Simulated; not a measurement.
A nudged elastic band was laid between two geometries of AlFH2O (5 atoms, charge 0, multiplicity 1).

Method: RKS B3LYP-D4/def2-SVP.

```json
{
 "movable images": "7",
 "climbing image": "yes",
 "spring": "5.0 eV/Å²",
 "optimiser": "quadratic models (default)",
 "start path": "through a guess of the saddle point",
 "force threshold": "0.05 eV/Å",
 "iteration limit": "60",
 "end points": "relaxed"
}
```

First end point:

```xyz
5
Properties=species:S:1:pos:R:3
Al 0.490 -0.005 0.062
O 0.708 -0.177 1.731
H 0.029 -0.245 2.408
H 1.734 0.114 -0.873
F -1.048 0.032 -0.576
```

Last end point:

```xyz
5
Properties=species:S:1:pos:R:3
Al -0.153 0.504 -0.867
O 1.061 0.097 0.927
H 0.395 -0.399 1.437
H 1.924 -0.329 1.042
F -1.313 -0.154 0.214
```

Q: Which bonds break or form, and what moves?

A: Bonds broken: Al1–O2, Al1–H4. Bonds formed: O2–H4.

Q: What energy profile does the band end with?

A: It converged. The highest image is number 4 of 0 to 8, 2.95 eV above the first end and 1.50 eV above the last; the last end lies 1.45 eV above the first. Neighbouring images differ by up to 1.3 eV, so the band resolves the path poorly. A vibrational analysis at the climbing image gives one clearly imaginary mode, 1424i cm⁻¹: a first-order saddle point. The orbitals stay closed-shell, which can raise the energy where a bond breaks towards radicals; this wasn't checked here.

| image | path coordinate (Å) | energy (eV) | Al1–O2 (Å) | Al1–H4 (Å) | O2–H4 (Å) |
| --- | --- | --- | --- | --- | --- |
| 0 | 0.00 | 0.00 | 1.69 | 1.56 | 2.81 |
| 1 | 0.53 | 0.11 | 1.67 | 1.56 | 2.74 |
| 2 | 1.06 | 0.51 | 1.67 | 1.55 | 2.48 |
| 3 | 1.59 | 1.80 | 1.70 | 1.58 | 1.92 |
| 4 | 2.12 | 2.95 | 1.83 | 1.72 | 1.36 |
| 5 | 2.58 | 1.99 | 2.03 | 2.06 | 1.01 |
| 6 | 3.05 | 1.58 | 2.20 | 2.56 | 0.97 |
| 7 | 3.51 | 1.48 | 2.20 | 2.82 | 0.97 |
| 8 | 3.97 | 1.45 | 2.20 | 2.94 | 0.97 |

Q: What is the geometry of the highest image?

A: 
```xyz
5
Properties=species:S:1:pos:R:3
Al 0.201 0.202 -0.405
O 0.787 0.044 1.319
H 0.667 -0.488 2.131
H 1.712 -0.156 0.336
F -1.453 0.117 -0.628
```

Time of the run: 3.1 min on 1 thread of Arm Neoverse N1 (shared host), peak memory 0.11 GiB.
